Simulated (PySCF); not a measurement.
Match the calculated data to a structure.

All candidates are C4H5FO.

* Triplet: lowest triplet excitation (Tamm–Dancoff): 3.41 eV [TDA wB97X-D/def2-SVPD]
* NMR, other nuclei: isotropic shieldings of nuclei other than C and H, by class: -346 (1 O), 445 (1 F) ppm [GIAO PBE0/pcSseg-1]
* Valence photoelectron: vertical ionisation energy: 10.24 eV [ΔSCF wB97X-D/def2-SVPD]
* Rotational structure: rotational constants A, B, C: 6.507, 2.553, 1.855 GHz [PBE0-D3(BJ)/def2-SVP]
* Couplings: largest of the computed one-bond spin–spin couplings (means over like bonds): 19F–13C -237.6, 13C–1H +180.8, 13C–1H +175.4, 13C–1H +169.0, 13C–1H +158.6 (×2), 13C–13C +76.3, 13C–13C +54.1, 13C–13C +50.6 Hz [B3LYP/pcJ-1, spin–dipole term left out for some pairs]
* Polarisability: 54.1 au [wB97X-D/def2-SVPD]
* XPS: C1s 291.1, C1s 291.5, C1s 293.6, C1s 293.7, O1s 538.0, F1s 693.0 eV [ΔSCF SCAN, pcX-2 on the ionised atom, pcseg-1 elsewhere, spin-free X2C]
* 13C NMR: chemical shifts (computed TMS as zero) by class: 195.3 (1 C), 154.5 (1 C), 139.8 (1 C), 82.4 (1 C) ppm [GIAO PBE0/pcSseg-1]
* UV, strongest line: among the 10 lowest singlet transitions: S2 at 6.09 eV (203 nm, f = 0.332) [TDDFT wB97X-D/def2-SVPD]

Gas-phase values; electronic properties from PySCF, density fitting. Levels stand in brackets. Isolated species at its PBE0-D3(BJ)/def2-SVP geometry (one conformer only). NMR values are class means; diastereotopic atoms form classes of their own.

Question: Which candidate is it?
A. `C=C(F)C(C)=O`
B. `CC1=C(F)[C@@H]1O`
C. `O=C1CC(F)C1`
D. `C=C(C=O)CF`
E. `F[C@@H]1C=COC1`

Answer: D. It is `C=C(C=O)CF`. Numbering: `[CH2:1]=[C:2]([CH:3]=[O:4])[CH2:5][F:6]`. Its formula, C4H5FO, gives 2 degrees of unsaturation: 0 rings and 2 π bonds in the structure found. 4 carbons fall into 4 classes; from least to most shielded: aldehyde carbon [C3] (195.3 ppm), fully substituted alkene carbon [C2] (154.5 ppm), terminal =CH2 carbon [C1] (139.8 ppm), sp3 C–F carbon [C5] (82.4 ppm). The other shieldings belong to: -346 ppm, aldehyde oxygen [O4]; 445 ppm, alkyl fluorine [F6]. The couplings run between: -237.6 Hz, alkyl fluorine [F6] and sp3 C–F carbon [C5]; +180.8 Hz, aldehyde carbon [C3] and its hydrogen; +175.4 Hz, terminal =CH2 carbon [C1] and its hydrogen; +169.0 Hz, terminal =CH2 carbon [C1] and its hydrogen; +158.6 Hz, sp3 C–F carbon [C5] and its hydrogen (with 1 like pair); +76.3 Hz, terminal =CH2 carbon [C1] and fully substituted alkene carbon [C2]; +54.1 Hz, fully substituted alkene carbon [C2] and aldehyde carbon [C3]; +50.6 Hz, fully substituted alkene carbon [C2] and sp3 C–F carbon [C5]. The core levels belong to: C1s 291.1 eV, terminal =CH2 carbon [C1]; C1s 291.5 eV, fully substituted alkene carbon [C2]; C1s 293.6 eV, sp3 C–F carbon [C5]; C1s 293.7 eV, aldehyde carbon [C3]; O1s 538.0 eV, aldehyde oxygen [O4]; F1s 693.0 eV, alkyl fluorine [F6]. The first electron is taken from the HOMO, whose largest Löwdin shares are 0.60 on the aldehyde oxygen, 0.16 on the aldehyde carbon, 0.09 on the fully substituted alkene carbon and 0.09 on the formyl hydrogen. The optimised geometry has point group Cs and is an asymmetric top.

The others, at the same levels:
- `F[C@@H]1C=COC1` fails: its computed vertical ionisation energy is 9.21 eV (against 10.24 eV), lowest triplet excitation (Tamm–Dancoff) is 4.18 eV (against 3.41 eV) and strongest line among the 10 lowest singlet transitions is S1 at 6.37 eV (195 nm, f = 0.172) (against S2 at 6.09 eV).
- `C=C(F)C(C)=O` fails: its computed 13C shifts are 195.8 (1 C), 168.2 (1 C), 105.1 (1 C), 28.0 (1 C) ppm, core binding energies are C1s 290.9, C1s 291.3, C1s 293.3, C1s 293.7, O1s 537.7, F1s 693.5 eV and rotational constant A is 5.240 GHz (against 6.507 GHz).
- `O=C1CC(F)C1` fails: it has 3 carbon classes against 4; its computed 13C shifts are 201.9 (1 C), 78.0 (1 C), 56.3 (2 C) ppm, core binding energies are C1s 291.3 (×2), C1s 293.6, C1s 293.8, O1s 538.2, F1s 692.8 eV and rotational constant A is 10.176 GHz (against 6.507 GHz).
- `CC1=C(F)[C@@H]1O` fails: its computed core binding energies are C1s 290.9, C1s 291.4, C1s 292.7, C1s 292.8, O1s 538.7, F1s 693.2 eV, rotational constant A is 3.864 GHz (against 6.507 GHz) and smallest rotational constant is 1.993 GHz (against 1.855 GHz).

Each candidate is one conformer, not necessarily the lowest. Dipoles, sizes and rotational constants follow the conformer. The torsions of the flexible species, by atom-mapped SMILES:
- `[CH2:1]=[C:2]([CH:3]=[O:4])[CH2:5][F:6]`: C1–C2–C3–O4 180°, C1–C2–C5–F6 0°
- `[CH2:1]=[C:2]([F:3])[C:4]([CH3:5])=[O:6]`: C1–C2–C4–C5 180°
- `[CH3:1][C:2]1=[C:3]([F:4])[C@@H:5]1[OH:6]`: H–O6–C5–C3 -172°

One-bond C–F couplings are unscaled; at this level they come out some 30 % too large in size.

Time and hardware: 14 timed runs behind this (inputs of 11 atoms) took 8.7 to 81 s of wall time each (median 39 s), on one thread of Arm Neoverse V1 (where recorded). For example: PBE0/pcSseg-1 NMR shielding (3 runs), 8.7 to 18 s each; B3LYP/pcJ-1 indirect spin-spin coupling, 23 s; PBE0-D3(BJ)/def2-SVP geometry optimisation (4 runs), 17 to 63 s each; TDDFT wB97X-D/def2-SVPD (2 runs), 37 to 81 s each. Each time covers all that its run computed. Some hosts were shared, so the times are rough.
